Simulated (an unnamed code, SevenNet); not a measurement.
1T (CdI2-type) TiTe2: properties by level of theory

| level (code) | equilibrium lattice constant a (Å) | c axis length (Å) | formation enthalpy (eV/atom) |
|---|---|---|---|
| SevenNet-l3i5 | 3.773 | 7.084 | -0.733 |
| PBE (unnamed code) | 3.764 | 6.962 | -0.702 |
| PBEsol (unnamed code) | 3.696 | 6.444 | -0.721 |
| PBE-D4 (unnamed code) | 3.721 | 6.438 | -0.733 |
| rVV10 (unnamed code) | 3.827 | 6.615 | -0.648 |

Caveats: for a layered or molecular solid the relaxed cell lies over 5 % above the published volume, where the minimum can be shallow (PBE, SevenNet-l3i5); the cell comes from a level without a dispersion term, which matters for the spacing of layers, chains or molecules (PBE, PBEsol, and SevenNet-l3i5, a machine-learned potential trained on PBE and PBE+U data). The unnamed code's density-functional and Hartree–Fock values are scalar-relativistic unless marked +SOC, with PAW data made under PBE.

The computed numbers hold no vibrational or temperature effects.

The unnamed code is an electronic-structure program.
